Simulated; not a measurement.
C2H6O, charge -1, doublet, at the geometry of the source list (a state made from the parent by changing its charge; the spin is typed, not shown lowest) (a gas-phase anion, which may not be bound at this level). Base run: the program with HF/def2-SV(P).

The input:
Input:
```yaml
crystal:
  periodic: [false, false, false]
  atoms:
    - {symbol: C, position_ang: [-0.86930000, 0.22680000, 0.20460000]}
    - {symbol: C, position_ang: [0.39090000, -0.35480000, -0.42720000]}
    - {symbol: O, position_ang: [1.55550000, 0.35850000, -0.07850000]}
    - {symbol: H, position_ang: [-1.74190000, -0.32460000, -0.13350000]}
    - {symbol: H, position_ang: [-0.98010000, 1.27070000, -0.07670000]}
    - {symbol: H, position_ang: [-0.81650000, 0.16210000, 1.29060000]}
    - {symbol: H, position_ang: [0.49360000, -1.41380000, -0.14560000]}
    - {symbol: H, position_ang: [0.33390000, -0.29170000, -1.51610000]}
    - {symbol: H, position_ang: [1.63380000, 0.36670000, 0.88230000]}
basis:
  gaussian:
    orbitals: def2-SV_P_.json
hamiltonian:
  xc: hf
total_charge: -1
magnetization: {spin_polarized: true, initial_magnetization: 1}
```
The basis file holds def2-SV(P) in the JSON format of the Basis Set Exchange.

Each row names what was changed in the base input (with any setting that the change needs).

```csv
change,basis functions,E (Eh),core-seconds (rough)
base,54,-153.77697,1
basis = STO-3G,21,-151.59632,0.2
basis = 3-21G,39,-152.97600,0.4
basis = 6-31+G*,69,-153.99764,4
basis = pcseg-1,72,-153.89175,2
basis = pc-1,72,-153.89014,2
basis = def2-SVP,72,-153.80138,2
basis = 6-31G**,75,-153.88352,0.7
basis = 6-311G**,90,-153.98083,2
"basis = 6-311+G(2d,p)",117,-154.06215,7
basis = def2-TZVP,129,-154.01901,3
basis = def2-TZVPD,168,-154.07886,10
basis = aug-cc-pVTZ,276,-154.11635,50
```

Totals compare only among sets that treat the same electrons; sets with core potentials leave the core out.

A gas-phase anion may not be bound at this level; its values then depend on the basis.
